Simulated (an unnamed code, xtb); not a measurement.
One start relaxed at several levels (xtb for GFN2-xTB, else the unnamed code in def2-TZVP; correlated levels with the program's default frozen cores; the unnamed code runs restricted): C4H6 (intended: SMILES CC1C=C1), every atom displaced at random, sigma 0.10 A.

```xyz
10

C      0.4709    -0.5608     1.1461
C     -0.0358    -0.2138    -0.5158
C      0.1445     1.1954    -0.8470
C     -0.8547     0.5202    -0.7584
H      1.4626    -0.9479     1.1302
H     -0.2303     0.1165     1.6917
H     -0.0998    -1.7527     0.9832
H      0.6073    -0.8612    -1.2696
H      0.7452     2.0308    -0.7740
H     -2.2100     0.4737    -0.7865
```
Charge 0, spin multiplicity 1.

MP2 started from a stationary point reached with PBE-D3(BJ)/def2-TZVP. Bonds are judged by distance (1.2 times the sum of covalent radii, 1.32 for bridging hydrogen, 1.5 where pieces are held stiffly; atoms across a flat four-ring of two O, N, S or halogen bridges, and doubly bridged s-block atoms, are not joined).

| level | first stationary point | lowering from it (kcal/mol) | final structure | point group | C–C bonds (Å) | C–H bonds (Å) | lowest mode (cm⁻¹) | rough cost (core-s, shared machine) |
|---|---|---|---|---|---|---|---|---|
| GFN2-xTB | minimum | 0.0 | same bonds | Cs | 1.300 to 1.514 | 1.062 to 1.089 | 156 | - |
| PBE-D3(BJ) | minimum | 0.0 | same bonds | Cs | 1.301 to 1.517 | 1.085 to 1.102 | 180 | 100 |
| MP2 | minimum | 0.0 | same bonds | Cs | ___ | ___ | ___ | 500 (from a pre-relaxed start) |

Question: Estimate the withheld MP2 entries.

Answer: 
- MP2, C–C bonds (Å): 1.302 to 1.511
- MP2, C–H bonds (Å): 1.077 to 1.093
- MP2, lowest mode (cm⁻¹): 192

GFN2-xTB: Another start of this set ends 13.2 kcal/mol lower at this level (C1[C@H]2C[C@@H]12; C2v).
PBE-D3(BJ): Another start of this set ends 16.4 kcal/mol lower at this level (C#CCC; Cs).
MP2: Another start of this set ends 21.6 kcal/mol lower at this level (C#CCC; Cs).
